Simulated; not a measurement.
# C3H8O: molecular dynamics

The plan is to follow the molecule's vibrations and see whether its bonds hold. The start is relaxed first. Runs: 150 steps of 0.5 fs at constant energy, with velocities drawn for 700 K; 150 steps of 0.5 fs under a Nosé-Hoover thermostat at 300 K. SMILES of the start: CCOC.

All numbers below are computed with an electronic-structure code (RKS PBE0/6-31G*).

## 1. The structure to begin with

Bond lengths: C1–C2 1.460 Å, C2–O3 1.410 Å, O3–C4 1.497 Å, C1–H5 1.155 Å, C1–H6 1.102 Å, C1–H7 1.082 Å, C2–H8 1.078 Å, C2–H9 1.114 Å, C4–H10 1.031 Å, C4–H11 1.090 Å, C4–H12 1.095 Å. Angles (14 of 19 angles, heavy atoms first): C1–C2–O3 108.2°, C2–O3–C4 113.3°, C1–C2–H8 112.6°, C1–C2–H9 106.9°, O3–C2–H8 107.0°, O3–C2–H9 110.1°, C2–C1–H5 110.4°, C2–C1–H6 115.1°, C2–C1–H7 113.7°, O3–C4–H10 108.2°, O3–C4–H11 107.1°, O3–C4–H12 104.9°, H8–C2–H9 111.9°, H5–C1–H6 103.3°.

Structure file:

```xyz
12

C    -1.5248    0.4512    0.7513
C    -0.4469   -0.3239    0.1448
O     0.5860    0.5651   -0.2169
C     1.7931   -0.1252   -0.7726
H    -1.9245    1.2370    0.0044
H    -1.2311    1.0569    1.6241
H    -2.3855   -0.1436    1.0261
H    -0.7559   -0.8308   -0.7551
H    -0.0846   -1.0370    0.9208
H     2.5009    0.5911   -0.9919
H     2.1152   -0.8553   -0.0307
H     1.4350   -0.6405   -1.6702
```

## 2. Preparing the start

File input.yaml:

```yaml
crystal:
  periodic: [false, false, false]
  atoms:
    - { symbol: C, position_ang: [-1.5248, 0.4512, 0.7513] }
    - { symbol: C, position_ang: [-0.4469, -0.3239, 0.1448] }
    - { symbol: O, position_ang: [0.586, 0.5651, -0.2169] }
    - { symbol: C, position_ang: [1.7931, -0.1252, -0.7726] }
    - { symbol: H, position_ang: [-1.9245, 1.237, 0.0044] }
    - { symbol: H, position_ang: [-1.2311, 1.0569, 1.6241] }
    - { symbol: H, position_ang: [-2.3855, -0.1436, 1.0261] }
    - { symbol: H, position_ang: [-0.7559, -0.8308, -0.7551] }
    - { symbol: H, position_ang: [-0.0846, -1.037, 0.9208] }
    - { symbol: H, position_ang: [2.5009, 0.5911, -0.9919] }
    - { symbol: H, position_ang: [2.1152, -0.8553, -0.0307] }
    - { symbol: H, position_ang: [1.435, -0.6405, -1.6702] }
basis:
  gaussian: { orbitals: "6-31G*" }
hamiltonian:
  xc: pbe0
relax:
  f_tol: 0.02
  max_steps: 40
scf:
  lower_state_search: "off"
output:
  orbitals: {}
```

Run with:

```console
$ dft run input.yaml --threads 1 --pin off --max-ram 2048MiB --backend cpu --events-out ev --progress --plain --runs-dir out
```

Log, cut to the lines that bear on the results:

```text
Warning: RAYON_NUM_THREADS=1 ignored (pool sized by the plan → 1); use --threads N
[...]
Functional definition: PBE0
[...]
904 factors; integrals over basis functions are off by at most 3.5e-4 eV
[...]
mean field -5281.53678044 eV, -194.0928967270 hartree, gradient 3.9e-6 eV, S^2 0.000000; 0 other end points of the search recorded, 0 dependent functions left out
[...]
reference -5281.53679622 eV, -194.0928973068 hartree; 17, 17 occupied and 59, 59 virtual orbitals, 904 factors
relax step   1: F+E_penalty+E_count = -5281.53678044 eV  Δ(F+E_penalty+E_count) = +0.000e0 eV  max|allowed force component| = 4.618e0 eV/Å  Δτ_max = 0.0000 Å  (14 SCF iters, accepted)
[...]
relax step   4: F+E_penalty+E_count = -5281.96734208 eV  Δ(F+E_penalty+E_count) = -3.451e-3 eV  max|allowed force component| = 6.492e-2 eV/Å  Δτ_max = 0.0214 Å  (19 SCF iters, accepted)
[...]
relax step   5: F+E_penalty+E_count = -5281.96784121 eV  Δ(F+E_penalty+E_count) = -4.991e-4 eV  max|allowed force component| = 1.586e-2 eV/Å  Δτ_max = 0.0072 Å  (13 SCF iters, accepted)
Total energy: -5281.96785703 eV, -194.1087384993 hartree
Atom 0 at    -1.554007     0.505739     0.734860 Å, force     0.000198    -0.000697    -0.001146 eV/Å
Atom 1 at    -0.424156    -0.312715     0.150733 Å, force    -0.003399    -0.015855     0.000049 eV/Å
Atom 2 at     0.624426     0.556447    -0.197712 Å, force     0.008886     0.004270    -0.003195 eV/Å
Atom 3 at     1.717752    -0.123378    -0.747281 Å, force    -0.006710     0.004687     0.003643 eV/Å
Atom 4 at    -1.912545     1.237852     0.004800 Å, force    -0.000012     0.000709    -0.000271 eV/Å
Atom 5 at    -1.213975     1.046647     1.623250 Å, force     0.000300     0.001211     0.001651 eV/Å
Atom 6 at    -2.390284    -0.141075     1.019427 Å, force    -0.001785     0.001006     0.000485 eV/Å
Atom 7 at    -0.768921    -0.870189    -0.738338 Å, force     0.002058     0.001249     0.002608 eV/Å
Atom 8 at    -0.071173    -1.062560     0.880982 Å, force    -0.000855     0.002551    -0.002901 eV/Å
Atom 9 at     2.479753     0.623066    -0.986096 Å, force     0.004356    -0.002806    -0.002782 eV/Å
Atom 10 at     2.144838    -0.853617    -0.040040 Å, force    -0.002362     0.001823    -0.001653 eV/Å
Atom 11 at     1.445191    -0.661215    -1.670485 Å, force    -0.000674     0.001851     0.003512 eV/Å
Dipole moment:    -0.000277    -0.238967    -0.027828 e Å
Checks for a lower state left out: stability, starts, cluster_reference, orbital_swaps, neighbouring_geometries, increment
```

Wall time 8.1 s (1 thread of an x86-64 CPU, shared host); peak memory 0.17 GiB.

The steps of the relaxation:

```tsv
step	energy from step 1 (eV)	largest force component (eV/Å)
1	0.0000	4.6181
2	-0.3573	1.8049
3	-0.4271	0.2541
4	-0.4306	0.0649
5	-0.4311	0.0159
```

Step 1 is the start.

After: Bond lengths: C1–C2 1.512 Å, C2–O3 1.406 Å, O3–C4 1.400 Å, C1–H5 1.094 Å, C1–H6 1.094 Å, C1–H7 1.095 Å, C2–H8 1.105 Å, C2–H9 1.105 Å, C4–H10 1.093 Å, C4–H11 1.103 Å, C4–H12 1.103 Å. Angles (14 of 19 angles, heavy atoms first): C1–C2–O3 108.6°, C2–O3–C4 112.3°, C1–C2–H8 110.5°, C1–C2–H9 110.5°, O3–C2–H8 110.2°, O3–C2–H9 110.2°, C2–C1–H5 110.4°, C2–C1–H6 110.4°, C2–C1–H7 110.6°, O3–C4–H10 107.4°, O3–C4–H11 111.9°, O3–C4–H12 111.9°, H8–C2–H9 106.8°, H5–C1–H6 108.2°.

## 3. Run 1

150 steps of 0.5 fs at constant energy, with velocities drawn for 700 K, from the relaxed start.

File input.yaml:

```yaml
crystal:
  periodic: [false, false, false]
  atoms:
    - { symbol: C, position_ang: [-1.554007, 0.505739, 0.73486] }
    - { symbol: C, position_ang: [-0.424156, -0.312715, 0.150733] }
    - { symbol: O, position_ang: [0.624426, 0.556447, -0.197712] }
    - { symbol: C, position_ang: [1.717752, -0.123378, -0.747281] }
    - { symbol: H, position_ang: [-1.912545, 1.237852, 0.0048] }
    - { symbol: H, position_ang: [-1.213975, 1.046647, 1.62325] }
    - { symbol: H, position_ang: [-2.390284, -0.141075, 1.019427] }
    - { symbol: H, position_ang: [-0.768921, -0.870189, -0.738338] }
    - { symbol: H, position_ang: [-0.071173, -1.06256, 0.880982] }
    - { symbol: H, position_ang: [2.479753, 0.623066, -0.986096] }
    - { symbol: H, position_ang: [2.144838, -0.853617, -0.04004] }
    - { symbol: H, position_ang: [1.445191, -0.661215, -1.670485] }
basis:
  gaussian: { orbitals: "6-31G*" }
hamiltonian:
  xc: pbe0
md:
  timestep: 0.5
  n_steps: 150
  ensemble: nve
  temperature: 700.0
  initial_velocities: maxwell_boltzmann
  seed: 141278
scf:
  lower_state_search: "off"
```

Run with:

```console
$ dft run input.yaml --threads 1 --pin off --max-ram 2048MiB --backend cpu --events-out ev --progress --plain --runs-dir out
```

Log, cut to the lines that bear on the results:

```text
Warning: RAYON_NUM_THREADS=1 ignored (pool sized by the plan → 1); use --threads N
[...]
[... 1 set-up line as earlier in the session ...]
[...]
906 factors; integrals over basis functions are off by at most 3.4e-4 eV
[...]
mean field -5281.96784362 eV, -194.1087380066 hartree, gradient 4.1e-6 eV, S^2 0.000000; 0 other end points of the search recorded, 0 dependent functions left out
[...]
reference -5281.96785944 eV, -194.1087385881 hartree; 17, 17 occupied and 59, 59 virtual orbitals, 906 factors
md step     0: t =     0.00 fs  T =   700.0 K  F+E_penalty+E_count = -5281.96784362 eV  E_kin = 0.904820 eV  conserved = -5281.06302363 eV  (14 SCF iters)
[...]
md step    18: t =     9.00 fs  T =   207.2 K  F+E_penalty+E_count = -5281.32569231 eV  E_kin = 0.267843 eV  conserved = -5281.05784969 eV  (20 SCF iters)
[...]
md step    36: t =    18.00 fs  T =   360.1 K  F+E_penalty+E_count = -5281.52609817 eV  E_kin = 0.465476 eV  conserved = -5281.06062193 eV  (19 SCF iters)
[...]
md step    54: t =    27.00 fs  T =   323.6 K  F+E_penalty+E_count = -5281.47802753 eV  E_kin = 0.418224 eV  conserved = -5281.05980330 eV  (19 SCF iters)
[...]
md step    72: t =    36.00 fs  T =   307.8 K  F+E_penalty+E_count = -5281.45731691 eV  E_kin = 0.397903 eV  conserved = -5281.05941441 eV  (18 SCF iters)
md step    73: t =    36.50 fs  T =   313.2 K  F+E_penalty+E_count = -5281.46427609 eV  E_kin = 0.404806 eV  conserved = -5281.05947058 eV  (18 SCF iters)
md step    74: t =    37.00 fs  T =   324.0 K  F+E_penalty+E_count = -5281.47836946 eV  E_kin = 0.418825 eV  conserved = -5281.05954425 eV  (18 SCF iters)
```

## 4. The log goes on: dynamics from the start

Output, continued, cut to the lines that bear on the results:

```text
md step    75: t =    37.50 fs  T =   339.6 K  F+E_penalty+E_count = -5281.49850129 eV  E_kin = 0.438918 eV  conserved = -5281.05958353 eV  (18 SCF iters)
[...]
md step    94: t =    47.00 fs  T =   223.2 K  F+E_penalty+E_count = -5281.34781093 eV  E_kin = 0.288467 eV  conserved = -5281.05934415 eV  (19 SCF iters)
[...]
md step   113: t =    56.50 fs  T =   465.9 K  F+E_penalty+E_count = -5281.66322144 eV  E_kin = 0.602283 eV  conserved = -5281.06093861 eV  (19 SCF iters)
[...]
md step   132: t =    66.00 fs  T =   349.4 K  F+E_penalty+E_count = -5281.51128584 eV  E_kin = 0.451593 eV  conserved = -5281.05969321 eV  (19 SCF iters)
[...]
md step   149: t =    74.50 fs  T =   336.7 K  F+E_penalty+E_count = -5281.49589829 eV  E_kin = 0.435250 eV  conserved = -5281.06064793 eV  (19 SCF iters)
[...]
Atom 4 at    -1.824276     1.456954     0.444936 Å, force     0.502371     0.277343    -0.662598 eV/Å
Atom 5 at    -1.012589     0.754287     1.831895 Å, force    -0.032909    -0.233577    -0.462108 eV/Å
Atom 6 at    -2.419471    -0.013476     1.030762 Å, force     0.477378    -0.201000     0.162463 eV/Å
Atom 7 at    -0.904959    -0.838726    -0.838855 Å, force    -0.918725    -0.553895    -1.464458 eV/Å
Atom 8 at    -0.115054    -1.106952     0.724772 Å, force    -0.369467     0.393730    -0.898428 eV/Å
Atom 9 at     2.346489     0.759630    -0.893679 Å, force     0.874370    -0.392181     0.117793 eV/Å
Atom 10 at     2.252358    -0.619631     0.257128 Å, force    -0.327342     0.059776     0.390945 eV/Å
Atom 11 at     1.802349    -0.777011    -1.423085 Å, force    -0.523910    -1.039060    -1.059351 eV/Å
Dipole moment:    -0.000319    -0.247674     0.018298 e Å
Checks for a lower state left out: stability, starts, cluster_reference, orbital_swaps, neighbouring_geometries, increment
```

Run time: 4.2 min. Hardware: 1 thread of an x86-64 CPU, shared host; peak memory 0.24 GiB.

## 5. Frames and traces

One step in 11; energies are changes from step 0:

```tsv
time (fs)	T (K)	potential energy change (meV/atom)	total energy change (meV/atom)
0.0	700	0.0	0.00
5.5	287	44.7	0.22
11.0	451	26.8	0.04
16.5	378	34.9	0.22
22.0	420	30.3	0.12
27.5	326	40.6	0.25
33.0	304	42.9	0.17
38.5	383	34.4	0.28
44.0	423	30.1	0.20
49.5	182	56.1	0.33
55.0	452	26.9	0.20
60.5	297	43.7	0.33
66.0	349	38.0	0.28
71.5	247	49.1	0.32
75.0	335	39.6	0.24
```

time (fs), T (K) and a bar:
```
      0.0        700 ##############################
      3.5        332 #########
      6.5        259 #####
     10.0        327 #########
     13.0        421 ##############
     16.5        378 ############
     19.5        299 #######
     23.0        448 ################
     26.0        327 #########
     29.5        302 ########
     32.5        277 ######
     36.0        308 ########
     39.0        410 ##############
     42.5        463 #################
     45.5        342 ##########
     49.0        169 
     52.0        341 ##########
     55.5        469 #################
     58.5        360 ###########
     62.0        342 ##########
     65.0        345 ##########
     68.5        342 ##########
     71.5        247 ####
     75.0        335 #########
```

## 6. Snapshots as a file

Extended XYZ, with forces in eV/Å:

```xyz
12
time_fs=9.5 T=258 dE=0.5757
C    -1.562    0.489    0.780   -0.466    1.098   -0.383
C    -0.411   -0.278    0.141   -0.182   -0.130    1.783
O     0.622    0.538   -0.242    0.902    2.306    0.369
C     1.745   -0.112   -0.728   -0.694   -1.829    1.367
H    -2.025    1.119   -0.028    0.494   -0.241    0.690
H    -1.353    1.164    1.628    0.284   -0.396   -0.176
H    -2.370   -0.190    1.064    0.137   -0.254    0.185
H    -0.883   -0.571   -0.721   -1.115   -1.814   -2.660
H    -0.091   -1.206    0.687    0.003    0.726    0.054
H     2.567    0.516   -1.008    0.189    0.900    0.089
H     2.045   -0.830    0.063    0.608    0.131   -0.190
H     1.484   -0.739   -1.558   -0.159   -0.497   -1.127
12
time_fs=19.0 T=318 dE=0.4964
C    -1.582    0.487    0.817    0.788    0.708   -1.310
C    -0.476   -0.274    0.078    2.276    0.514    2.056
O     0.646    0.600   -0.266   -1.380   -2.057    0.333
C     1.755   -0.189   -0.693    0.120    1.876    1.187
H    -2.066    1.154    0.033    0.108   -0.726    1.252
H    -1.225    1.110    1.670   -0.012   -0.467   -0.656
H    -2.224   -0.296    1.198   -0.804    0.096    0.082
H    -0.858   -0.789   -0.774   -0.504   -0.211   -1.220
H    -0.025   -1.108    0.707   -0.621    0.785   -0.189
H     2.413    0.623   -0.906    1.241    0.354   -0.670
H     2.290   -0.788    0.078   -0.857   -0.061   -0.065
H     1.577   -0.736   -1.590   -0.355   -0.811   -0.799
12
time_fs=28.0 T=327 dE=0.4845
C    -1.567    0.461    0.809   -0.431    1.958    0.098
C    -0.470   -0.248    0.041   -0.015   -1.432   -0.144
O     0.623    0.588   -0.276    0.336   -0.090   -0.414
C     1.777   -0.161   -0.669   -1.022   -0.774    0.322
H    -2.278    1.202    0.338    1.318   -0.348   -0.211
H    -0.990    0.965    1.618   -0.718    0.067   -0.277
H    -2.295   -0.188    1.282    0.264   -0.891    0.192
H    -0.800   -0.855   -0.884    0.314    0.769    1.265
H    -0.131   -0.933    0.859    0.090   -0.417   -0.900
H     2.553    0.518   -1.014    0.080    0.285    0.388
H     2.118   -0.843    0.159   -0.011    0.713   -0.449
H     1.566   -0.832   -1.527   -0.204    0.160    0.131
12
time_fs=37.5 T=340 dE=0.4693
C    -1.553    0.473    0.816    1.731    0.457    0.287
C    -0.449   -0.255    0.046   -1.234   -1.353   -2.211
O     0.607    0.575   -0.302   -0.039    1.372    0.092
C     1.744   -0.138   -0.646   -0.094   -1.888    0.448
H    -2.073    1.288    0.278   -0.187   -0.869   -0.019
H    -1.022    0.989    1.638   -0.187   -0.110   -0.071
H    -2.122   -0.320    1.295   -0.890    0.285   -0.207
H    -0.850   -0.811   -0.942    0.476    1.184    1.741
H    -0.112   -1.110    0.651    0.253    0.086    0.321
H     2.624    0.468   -0.907   -0.668    0.318   -0.220
H     2.040   -0.721    0.263    0.155   -0.070   -0.562
H     1.468   -0.882   -1.452    0.685    0.588    0.401
12
time_fs=47.0 T=223 dE=0.6200
C    -1.466    0.479    0.842   -1.621   -1.435   -0.481
C    -0.455   -0.299    0.037   -1.226    1.637   -1.724
O     0.589    0.613   -0.325   -0.798   -1.957    0.494
C     1.709   -0.175   -0.593    1.577    1.599   -2.214
H    -1.978    1.060    0.089    0.025    1.223    0.086
H    -1.141    1.041    1.711    0.345    0.128   -0.019
H    -2.308   -0.195    1.122    0.601    0.052    0.349
H    -1.034   -0.613   -0.930    1.181   -0.035    1.460
H    -0.009   -1.144    0.514    0.096   -0.916    0.582
H     2.394    0.641   -0.910    0.524   -0.873    0.192
H     2.144   -0.733    0.243   -0.270    0.033    0.309
H     1.643   -0.866   -1.497   -0.434    0.543    0.967
12
time_fs=56.0 T=474 dE=0.2938
C    -1.458    0.458    0.836   -1.356    0.631    0.021
C    -0.467   -0.291    0.025   -0.287   -0.526    0.154
O     0.548    0.582   -0.327    1.506    0.389   -0.255
C     1.747   -0.131   -0.598   -0.412    0.203   -1.126
H    -1.782    1.272    0.202   -0.637    0.321   -0.461
H    -1.049    1.018    1.657    0.614   -0.265    0.874
H    -2.358   -0.105    1.167    0.641    0.116   -0.253
H    -0.962   -0.694   -0.852   -0.246   -0.171   -0.680
H    -0.088   -1.166    0.534    0.418   -0.464    0.623
H     2.590    0.543   -0.904   -0.984   -0.267    0.223
H     2.043   -0.685    0.278    0.366   -0.363    0.623
H     1.547   -0.876   -1.408    0.377    0.396    0.258
12
time_fs=65.5 T=341 dE=0.4675
C    -1.489    0.520    0.829    0.826   -2.493    0.370
C    -0.494   -0.335    0.008    1.133    1.846    2.574
O     0.559    0.556   -0.337   -0.245    0.433   -0.095
C     1.757   -0.102   -0.603    0.222    0.036    0.022
H    -1.800    1.446    0.385   -0.234    0.372   -0.357
H    -0.850    0.659    1.689   -0.193    0.984    0.675
H    -2.309   -0.134    1.198    0.023    0.586   -0.460
H    -0.839   -0.797   -0.840   -1.293   -1.251   -2.482
H    -0.116   -1.131    0.699   -0.128    0.280   -0.371
H     2.581    0.594   -0.881   -0.812   -0.140    0.060
H     2.053   -0.619    0.300    0.528   -0.473    0.495
H     1.623   -0.856   -1.379    0.172   -0.179   -0.431
12
time_fs=75.0 T=335 dE=0.4748
C    -1.461    0.515    0.849   -1.221   -0.518    0.373
C    -0.517   -0.331   -0.005    1.742    1.211    3.293
O     0.561    0.541   -0.350   -0.943   -1.198    0.162
C     1.767   -0.119   -0.590    0.740    2.194    0.047
H    -1.824    1.457    0.445    0.502    0.277   -0.663
H    -1.013    0.754    1.832   -0.033   -0.234   -0.462
H    -2.420   -0.013    1.031    0.477   -0.201    0.163
H    -0.905   -0.839   -0.839   -0.919   -0.554   -1.464
H    -0.115   -1.107    0.725   -0.369    0.394   -0.898
H     2.346    0.760   -0.894    0.874   -0.392    0.118
H     2.252   -0.620    0.257   -0.327    0.060    0.391
H     1.802   -0.777   -1.423   -0.524   -1.039   -1.059
```

On run 1: The temperature starts at 700 K and averages 348 K in the second half, where it ranges from 166 to 496 K. About half is expected from a start at a minimum: kinetic energy passes into potential energy until both shares match. The total energy strays from its start by at most 0.43 meV/atom, 1.1 % of the mean kinetic energy, so a step of 0.5 fs is short enough over this time. The bonding pattern survives the run.

## 7. Run 2

150 steps of 0.5 fs under a Nosé-Hoover thermostat at 300 K, starting from the last frame of an earlier run, with new velocities. H is given a mass of 2.014 u.

File input.yaml:

```yaml
crystal:
  periodic: [false, false, false]
  atoms:
    - { symbol: C, position_ang: [-1.461272, 0.514865, 0.848684] }
    - { symbol: C, position_ang: [-0.516987, -0.330872, -0.005185] }
    - { symbol: O, position_ang: [0.561266, 0.54132, -0.349884] }
    - { symbol: C, position_ang: [1.767405, -0.119052, -0.589801] }
    - { symbol: H, position_ang: [-1.824276, 1.456954, 0.444936] }
    - { symbol: H, position_ang: [-1.012589, 0.754287, 1.831895] }
    - { symbol: H, position_ang: [-2.419471, -0.013476, 1.030762] }
    - { symbol: H, position_ang: [-0.904959, -0.838726, -0.838855] }
    - { symbol: H, position_ang: [-0.115054, -1.106952, 0.724772] }
    - { symbol: H, position_ang: [2.346489, 0.75963, -0.893679] }
    - { symbol: H, position_ang: [2.252358, -0.619631, 0.257128] }
    - { symbol: H, position_ang: [1.802349, -0.777011, -1.423085] }
basis:
  gaussian: { orbitals: "6-31G*" }
hamiltonian:
  xc: pbe0
md:
  timestep: 0.5
  n_steps: 150
  ensemble: nvt_nose_hoover
  temperature: 300.0
  initial_velocities: maxwell_boltzmann
  seed: 596707
  nose_hoover: { tau: 100.0, chain_length: 1 }
  masses: [{ species: H, mass: 2.014 }]
scf:
  lower_state_search: "off"
```

Run with:

```console
$ dft run input.yaml --threads 1 --pin off --max-ram 2048MiB --backend cpu --events-out ev --progress --plain --runs-dir out
```

Log, cut to the lines that bear on the results:

```text
Warning: RAYON_NUM_THREADS=1 ignored (pool sized by the plan → 1); use --threads N
[...]
[... 1 set-up line as earlier in the session ...]
[...]
907 factors; integrals over basis functions are off by at most 3.8e-4 eV
[...]
mean field -5281.49305612 eV, -194.0912898879 hartree, gradient 5.3e-6 eV, S^2 0.000000; 0 other end points of the search recorded, 0 dependent functions left out
[...]
reference -5281.49307176 eV, -194.0912904625 hartree; 17, 17 occupied and 59, 59 virtual orbitals, 907 factors
md step     0: t =     0.00 fs  T =   300.0 K  F+E_penalty+E_count = -5281.49305612 eV  E_kin = 0.387780 eV  conserved = -5281.10527612 eV  (14 SCF iters)
[...]
md step    18: t =     9.00 fs  T =   382.2 K  F+E_penalty+E_count = -5281.59892371 eV  E_kin = 0.494076 eV  conserved = -5281.10521229 eV  (20 SCF iters)
[...]
md step    36: t =    18.00 fs  T =   243.1 K  F+E_penalty+E_count = -5281.41975959 eV  E_kin = 0.314265 eV  conserved = -5281.10503739 eV  (20 SCF iters)
[...]
md step    54: t =    27.00 fs  T =   401.2 K  F+E_penalty+E_count = -5281.62549339 eV  E_kin = 0.518598 eV  conserved = -5281.10573131 eV  (19 SCF iters)
[...]
md step    72: t =    36.00 fs  T =   304.4 K  F+E_penalty+E_count = -5281.50127698 eV  E_kin = 0.393423 eV  conserved = -5281.10520668 eV  (18 SCF iters)
md step    73: t =    36.50 fs  T =   302.3 K  F+E_penalty+E_count = -5281.49861033 eV  E_kin = 0.390785 eV  conserved = -5281.10509834 eV  (18 SCF iters)
```

[end of part 1 of 2]
